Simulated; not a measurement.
Smallest direct gap on the k points sampled of zinc-blende CuI at several levels of theory

No measured gap is used here.

revPBE and PBEsol-D3(BJ) are each at their own relaxed cell (29.23 and 25.15 Å³/atom), Hartree–Fock and LDA+SOC at the measured cell (27.60 Å³/atom).

### Question
Put these levels in order of the smallest direct gap on the k points sampled that they give for zinc-blende CuI, smallest first: Hartree–Fock, LDA+SOC, PBEsol-D3(BJ), revPBE.

### Answer
LDA+SOC (0.79 eV), revPBE (1.11 eV), PBEsol-D3(BJ) (1.29 eV), Hartree–Fock (9.87 eV)

Computed values are for a static lattice. Spin–orbit coupling is included only where a level's name says +SOC; with heavier elements it mostly lowers gaps and can invert bands.  Values are at the level's own relaxed cell; Hartree–Fock at the measured cell; LDA+SOC at the measured cell. Cutoffs and k meshes differ between the levels. The program's density-functional and Hartree–Fock values are scalar-relativistic unless marked +SOC, with PAW data made under PBE.
